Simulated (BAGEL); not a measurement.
# A workflow on C3H4F2 (SMILES CC(F)=CF)

Wanted: the energy (HF/def2-SVP), then the energy (NEVPT2(2,2)/def2-SVP), then the energy (CASPT2(2,2)/def2-SVP) of C3H4F2. 

The results are computed with BAGEL 1.2.2.

1 further run of the same task is left out (set aside as unsound or not needed).

**1. The system as given**

The species is C3H4F2 (9 atoms), meant as a singlet with charge 0. As SMILES, `CC(F)=CF`. The C1–H7 distance was set to 2.077 Å, away from the relaxed value. At this shape a bond of the SMILES string is far longer than usual.

Bond lengths: C1–C2 1.476 Å, C2–F3 1.346 Å, C2–C4 1.323 Å, C4–F5 1.339 Å, C1–H6 1.089 Å, C1–H8 1.093 Å, C4–H9 1.082 Å. Angles: C1–C2–F3 114.4°, C1–C2–C4 128.4°, F3–C2–C4 117.1°, C2–C4–F5 120.9°, C2–C1–H6 110.3°, C2–C1–H8 110.3°, C2–C4–H9 124.5°, F5–C4–H9 114.6°, H6–C1–H8 109.0°.

**2. A single-point energy at HF/def2-SVP (density fitting with svp-jkfit) (run 1)**

Contents of hf.json:

```json
{ "bagel" : [

{
  "title" : "molecule",
  "basis" : "svp",
  "df_basis" : "svp-jkfit",
  "angstrom" : true,
  "geometry" : [
    { "atom" : "C", "xyz" : [      -0.450705,      -0.042421,      -1.004366 ] },
    { "atom" : "C", "xyz" : [       0.096495,       1.056979,      -0.186366 ] },
    { "atom" : "F", "xyz" : [       1.436795,       1.169779,      -0.230066 ] },
    { "atom" : "C", "xyz" : [      -0.557905,       1.924979,       0.567434 ] },
    { "atom" : "F", "xyz" : [      -1.893005,       1.881379,       0.665534 ] },
    { "atom" : "H", "xyz" : [      -1.536005,      -0.070921,      -0.920566 ] },
    { "atom" : "H", "xyz" : [       0.324300,      -1.864700,      -0.376800 ] },
    { "atom" : "H", "xyz" : [      -0.178105,       0.093079,      -2.054566 ] },
    { "atom" : "H", "xyz" : [      -0.090205,       2.711079,       1.144634 ] }
  ]
},

{ "title" : "hf" },

{ "title" : "print", "file" : "orbitals.molden", "orbitals" : true }

]}
```

Started as:

```
$ BAGEL_NUM_THREADS=1 BAGEL hf.json > hf.out
```

What it wrote:

```text
* using 1 threads per process

  ===============================================================
  ===============================================================

  *** Geometry ***

  { "atom" : "C", "xyz" : [     -0.851709,     -0.080164,     -1.897977 ] },
  { "atom" : "C", "xyz" : [      0.182349,      1.997401,     -0.352181 ] },
  { "atom" : "F", "xyz" : [      2.715149,      2.210562,     -0.434762 ] },
  { "atom" : "C", "xyz" : [     -1.054288,      3.637683,      1.072295 ] },
  { "atom" : "F", "xyz" : [     -3.577261,      3.555291,      1.257677 ] },
  { "atom" : "H", "xyz" : [     -2.902629,     -0.134021,     -1.739618 ] },
  { "atom" : "H", "xyz" : [      0.612838,     -3.523772,     -0.712049 ] },
  { "atom" : "H", "xyz" : [     -0.336570,      0.175894,     -3.882567 ] },
  { "atom" : "H", "xyz" : [     -0.170463,      5.123197,      2.163045 ] },

  Number of auxiliary basis functions:      451

  Since a DF basis is specified, we compute 2- and 3-index integrals:
    o Being stored without compression. Storage requirement is 0.029 GB

  Number of basis functions:       90
  Number of electrons      :       40

    * METHOD: MOLECULE                             0.39

  *** RHF ***

  === Nuclear Repulsion ===
   170.2299968710

      * DIIS with orbital gradients will be used.

  === RHF iteration (svp) ===
      0       -314.17499578          0.01549459           0.10
      1       -314.31884969          0.00885368           0.09
      2       -314.36200349          0.00163149           0.08
      3       -314.36446877          0.00043404           0.08
      4       -314.36464124          0.00015116           0.08
      5       -314.36466938          0.00004172           0.07
      6       -314.36467214          0.00001954           0.07
      7       -314.36467250          0.00000473           0.07
      8       -314.36467252          0.00000188           0.07
      9       -314.36467253          0.00000072           0.07
     10       -314.36467253          0.00000027           0.07
     11       -314.36467253          0.00000009           0.07
     12       -314.36467253          0.00000003           0.07
     13       -314.36467253          0.00000002           0.07
     14       -314.36467253          0.00000000           0.07
    * SCF iteration converged.

    * Permanent dipole moment:
           (    0.238424,    -0.388304,     0.184004) a.u.

    * METHOD: HF                                   1.42

    * METHOD: PRINT                                0.02

  ===============================================================
```

Run time: 2 s. Hardware: 1 thread of Intel Xeon Platinum 8259CL at 2.50GHz (Skylake/Cascade Lake), shared host; peak memory 0.15 GiB.

**3. The energy at NEVPT2(2,2)/def2-SVP (density fitting with svp-jkfit) (run 2)**

Contents of calc.json:

```json
{ "bagel" : [

{
  "title" : "molecule",
  "basis" : "svp",
  "df_basis" : "svp-jkfit",
  "angstrom" : "true",
  "geometry" : [
    { "atom" : "C", "xyz" : [   -0.450705,   -0.042421,   -1.004366 ] },
    { "atom" : "C", "xyz" : [    0.096495,    1.056979,   -0.186366 ] },
    { "atom" : "F", "xyz" : [    1.436795,    1.169779,   -0.230066 ] },
    { "atom" : "C", "xyz" : [   -0.557905,    1.924979,    0.567434 ] },
    { "atom" : "F", "xyz" : [   -1.893005,    1.881379,    0.665534 ] },
    { "atom" : "H", "xyz" : [   -1.536005,   -0.070921,   -0.920566 ] },
    { "atom" : "H", "xyz" : [    0.324300,   -1.864700,   -0.376800 ] },
    { "atom" : "H", "xyz" : [   -0.178105,    0.093079,   -2.054566 ] },
    { "atom" : "H", "xyz" : [   -0.090205,    2.711079,    1.144634 ] }
  ]
},
{
  "title" : "hf"
},
{
  "title" : "casscf",
  "nstate" : 1,
  "nact" : 2,
  "nclosed" : 19,
  "active" : [19, 21],
  "maxiter" : 200,
  "natocc" : "true"
},
{
  "title" : "nevpt2",
  "nstate" : 1,
  "nact" : 2,
  "nclosed" : 19,
  "active" : [19, 21],
  "maxiter" : 200,
  "natocc" : "true",
  "ncore" : 5
},
{
  "title" : "print",
  "file" : "orbitals.molden",
  "orbitals" : "true"
}

]}
```

Started as:

```
$ BAGEL_NUM_THREADS=1 BAGEL calc.json > calc.out
```

What it wrote:

```text
* using 1 threads per process

  ===============================================================
  ===============================================================

  *** Geometry ***

  { "atom" : "C", "xyz" : [     -0.851709,     -0.080164,     -1.897977 ] },
  { "atom" : "C", "xyz" : [      0.182349,      1.997401,     -0.352181 ] },
  { "atom" : "F", "xyz" : [      2.715149,      2.210562,     -0.434762 ] },
[... 5 lines of this table left out ...]
  { "atom" : "H", "xyz" : [     -0.170463,      5.123197,      2.163045 ] },

  Number of auxiliary basis functions:      451

  Since a DF basis is specified, we compute 2- and 3-index integrals:
    o Being stored without compression. Storage requirement is 0.029 GB

[... 18 lines left out ...]
    * SCF iteration converged.
[... 1 line left out ...]
    * Permanent dipole moment:
[... 27 lines left out ...]
    * Second-order optimization converged. *
[... 1 line left out ...]
     guess   0:   closed 1.                   open ..

  === FCI iteration ===

      0  0      -314.35976730     8.47e-02      0.00
      1  0      -314.42200723     3.75e-03      0.00
      2  0 *    -314.42214152     2.31e-16      0.00

     * ci vector, state   0, <S^2> = 0.0000
       2.     0.9383997752
       .2    -0.3455515329

    * METHOD: CASSCF                               5.14

    * freezing 5 orbitals

  === DF-NEVPT2 calculation ===

    * 3-index integral transformation done
    * assembly done

      NEVPT2 correlation energy:   -0.7408685337      0.34

          (+0)     -0.6886395253
          (+0)'    -0.0114121177
          (+1)     -0.0103264080
          (+1)'    -0.0000000000
          (+2)     -0.0002925841
          (-1)     -0.0277990769
          (-1)'     0.0000000000
          (-2)     -0.0023988217

      NEVPT2 total energy:       -315.1630100542

    * METHOD: NEVPT2                               0.52

    * METHOD: PRINT                                0.02

  ===============================================================
```

It took 8.1 s on 1 thread of Intel Xeon Platinum 8259CL at 2.50GHz (Skylake/Cascade Lake), shared host; peak memory 0.15 GiB.

**4. A single-point energy at CASPT2(2,2)/def2-SVP (density fitting with svp-jkfit) (run 3)**

Contents of caspt2.json:

```json
{ "bagel" : [

{
  "title" : "molecule",
  "basis" : "svp",
  "df_basis" : "svp-jkfit",
  "angstrom" : true,
  "geometry" : [
    { "atom" : "C", "xyz" : [   -0.450705,   -0.042421,   -1.004366 ] },
    { "atom" : "C", "xyz" : [    0.096495,    1.056979,   -0.186366 ] },
    { "atom" : "F", "xyz" : [    1.436795,    1.169779,   -0.230066 ] },
    { "atom" : "C", "xyz" : [   -0.557905,    1.924979,    0.567434 ] },
    { "atom" : "F", "xyz" : [   -1.893005,    1.881379,    0.665534 ] },
    { "atom" : "H", "xyz" : [   -1.536005,   -0.070921,   -0.920566 ] },
    { "atom" : "H", "xyz" : [    0.324300,   -1.864700,   -0.376800 ] },
    { "atom" : "H", "xyz" : [   -0.178105,    0.093079,   -2.054566 ] },
    { "atom" : "H", "xyz" : [   -0.090205,    2.711079,    1.144634 ] }
  ]
},
{
  "title" : "hf"
},
{
  "title" : "casscf",
  "nstate" : 1,
  "nact" : 2,
  "nclosed" : 19,
  "active" : [19, 21],
  "maxiter" : 200,
  "natocc" : true
},
{
  "title" : "print",
  "file" : "orbitals.molden",
  "orbitals" : true
},
{
  "title" : "smith",
  "method" : "caspt2",
  "ms" : true,
  "xms" : true,
  "sssr" : true,
  "shift" : 0.2,
  "shift_imag" : true,
  "ncore" : 5
}

]}
```

Started as:

```
$ BAGEL_NUM_THREADS=1 BAGEL caspt2.json > caspt2.out
```

What it wrote:

```text
* using 1 threads per process

  ===============================================================
  ===============================================================

  *** Geometry ***

  { "atom" : "C", "xyz" : [     -0.851709,     -0.080164,     -1.897977 ] },
  { "atom" : "C", "xyz" : [      0.182349,      1.997401,     -0.352181 ] },
  { "atom" : "F", "xyz" : [      2.715149,      2.210562,     -0.434762 ] },
[... 5 lines of this table left out ...]
  { "atom" : "H", "xyz" : [     -0.170463,      5.123197,      2.163045 ] },

  Number of auxiliary basis functions:      451

  Since a DF basis is specified, we compute 2- and 3-index integrals:
    o Being stored without compression. Storage requirement is 0.029 GB

[... 18 lines left out ...]
    * SCF iteration converged.
[... 1 line left out ...]
    * Permanent dipole moment:
[... 27 lines left out ...]
    * Second-order optimization converged. *
[... 9 lines left out ...]
     * ci vector, state   0, <S^2> = 0.0000
[... 16 lines left out ...]
    * Zeroth order energy : state  0       -0.6123281045
[... 4 lines left out ...]
       #      aibj      arbs      arbi      airj      risj      airs      arst      rist         Etot      error   time
[... 2 lines left out ...]
       0  -0.68696  -0.00299  -0.02932  -0.01133  -0.00045  -0.01093  -0.00000  -0.00000   -0.7419723  0.0007020   0.33
       1  -0.68708  -0.00300  -0.02936  -0.01140  -0.00047  -0.01106  -0.00000  -0.00000   -0.7423734  0.0001025   0.27
       2  -0.68709  -0.00300  -0.02936  -0.01140  -0.00047  -0.01106  -0.00000  -0.00000   -0.7423840  0.0000207   0.28
       3  -0.68709  -0.00300  -0.02936  -0.01140  -0.00047  -0.01107   0.00000  -0.00000   -0.7423844  0.0000041   0.29
       4  -0.68709  -0.00300  -0.02936  -0.01140  -0.00047  -0.01107   0.00000  -0.00000   -0.7423844  0.0000007   0.29

      ------------------------------------------------------------------------------------------------------------------

    * CASPT2 energy : state  0     -315.1674060428
        w/o shift correction       -315.1645259339
        reference weight              0.8298047324

    * METHOD: SMITH                                2.02

  ===============================================================
```

It took 11 s on 1 thread of Intel Xeon Platinum 8259CL at 2.50GHz (Skylake/Cascade Lake), shared host; peak memory 0.27 GiB.

**5. Outcome**

| quantity | value |
| --- | --- |
| run 1, HF/def2-SVP: total energy | -314.36467 Eh |
| run 1, HF/def2-SVP: dipole moment | 1.25 D |
| run 1, HF/def2-SVP: HOMO energy | -9.53 eV |
| run 1, HF/def2-SVP: LUMO energy | 0.82 eV |
| run 1, HF/def2-SVP: HOMO–LUMO gap | 10.34 eV |
| run 2, NEVPT2(2,2)/def2-SVP: total energy | -315.16301 Eh |
| run 3, CASPT2(2,2)/def2-SVP: total energy | -315.16741 Eh |

In words: One bond (run 1, HF/def2-SVP) is far stretched, which a spin-restricted single reference describes badly; a broken-symmetry solution may lie lower.
